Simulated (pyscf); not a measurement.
Thermochemistry of product channels of `[CH3][AlH][CH3]` + `[NH3]` on the singlet surface, in kJ/mol, from ωB97M-D3(BJ)/def2-TZVP energies (ideal gas, 1 atm, RRHO with modes under 100 cm⁻¹ raised to 100, one conformer, R ln 2 for chiral ones without a mode under 150 cm⁻¹). Structures and frequencies: ωB97X-D3(BJ)/def2-SVP in PySCF. The structure of `[CH3][AlH][CH3]` keeps one soft imaginary mode (29i cm⁻¹), so it is not a strict minimum, and the free energies are less certain for it.

| products | ΔE | ΔH(298 K) | ΔG(298 K) | ΔG(1200 K) |
|---|---|---|---|---|
| `[CH4]` + `[CH3][AlH][NH2]` | -106.8 | -105.5 | -99.9 | -81.1 |
| `[CH3][Al]([CH3])[NH2]` + `[H][H]` | -79.5 | -89.6 | -79.3 | -61.1 |

These are energies of the channels, which say nothing of barriers.
